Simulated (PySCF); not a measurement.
**Two-dimensional NMR puzzle**

Compound of formula C₄H₅NO. Correlations simulated from computed shifts and couplings:

HSQC (one-bond C–H):
```tsv
δH	δC	1J(C,H) (Hz)
7.16	139.5	210
7.14	122.6	210
6.07	102.7	181
```

COSY cross peaks (|J| ≥ 2 Hz):
```tsv
δH	δH	abs. J (Hz)	bonds
7.16	6.07	2.2	3
```

HMBC (two and three bonds, |J| ≥ 2.5 Hz):
```tsv
δH	δC [abs. J in Hz]
7.16	135.6 [6.6], 122.6 [7.0], 102.7 [14.3]
7.14	139.5 [7.9], 135.6 [12.6], 102.7 [5.4]
6.07	139.5 [10.0], 135.6 [2.8], 122.6 [5.5]
```

Carbons without hydrogens: δ 135.6.

PySCF 2.14 calculation with spin–spin couplings from B3LYP/pcJ-1 (spin–dipole term only in couplings to heteroatoms), NMR shieldings at KT2/pcSseg-2/GIAO and geometry from PBE0-D3(BJ)/def2-SVP; no solvent, a single conformation, non-relativistic Hamiltonian, rapidly exchanging positions averaged.

Scale: TMS for 1H, 13C (reference shieldings calculated alike).

Exchangeable hydrogens are left out of these lists, and C,H couplings along chains are those of one rotamer, so weak HMBC peaks may be missing or extra.

**Question.** Assemble the structure.

**Answer.** `InChI=1S/C4H5NO/c5-4-1-2-6-3-4/h1-3H,5H2`.

Atom-mapped SMILES (the numbers label the heavy atoms): `[NH2:1][c:2]1[cH:3][cH:4][o:5][cH:6]1` (H(Xn): hydrogen on atom n).

1. δC 139.5 is C4, an aromatic CH next to the ring oxygen (δH 7.16).
2. δC 135.6 is C2, an aromatic carbon bearing nitrogen.
3. δC 122.6 is C6, an aromatic CH next to the ring oxygen (δH 7.14).
4. δC 102.7 is C3, an aromatic CH (δH 6.07).
5. HMBC from δH 7.16 reaches the proton-free carbon C2.
6. HMBC from δH 7.14 reaches the proton-free carbon C2.
7. HMBC from δH 6.07 reaches the proton-free carbon C2.
8. COSY links 7.16–6.07.

This is the structure that produced the data.

OH and NH positions are those of a molecule without intermolecular hydrogen bonds; in solution they move with solvent, concentration and temperature, and exchange usually removes their couplings. Unscaled 3J(H,H) at this level run about 10 % above measured values. Shifts are as computed. Against solution values, carbons near 30 ppm lie about +3 ppm off and those near 130 ppm about -1 ppm. Of 1211 compounds with measured shifts, 218 miss one by over three times the rms of a fit or turn the order of signals round; such compounds aren't used in these exercises.

Wall-clock times with 11 atoms in the input: B3LYP/pcJ-1 indirect spin-spin coupling, 27 s; KT2/pcSseg-2 NMR shielding, 49 s. They ran on one thread (processor not recorded). The times give a sense of scale, and aren't a controlled comparison.
